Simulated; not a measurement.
Input:

Input:
```yaml
crystal:
  periodic: [false, false, false]
  atoms:
    - {symbol: C, position_ang: [-0.01161473, -0.02640307, 0.83180950]}
    - {symbol: C, position_ang: [0.01051919, -0.75709445, -0.62801581]}
    - {symbol: C, position_ang: [0.00595158, 0.55569554, -0.51323913]}
    - {symbol: H, position_ang: [0.88841082, -0.06781218, 1.45981855]}
    - {symbol: H, position_ang: [-0.92871443, -0.07190482, 1.43431575]}
    - {symbol: H, position_ang: [0.01116736, 1.50652892, -1.03746167]}
basis:
  gaussian:
    orbitals: aug-cc-pVDZ
total_charge: -1
magnetization: {spin_polarized: false}
correlation: {method: ccsd_t, electrons: outside_noble_gas}
```

Q: Predict the final energy.

A: -115.67511 Eh (CCSD(T)/aug-cc-pVDZ). The basis has 96 functions.

It need not be the lowest isomer of its formula. Whether it binds its extra electron was not tested at this geometry.
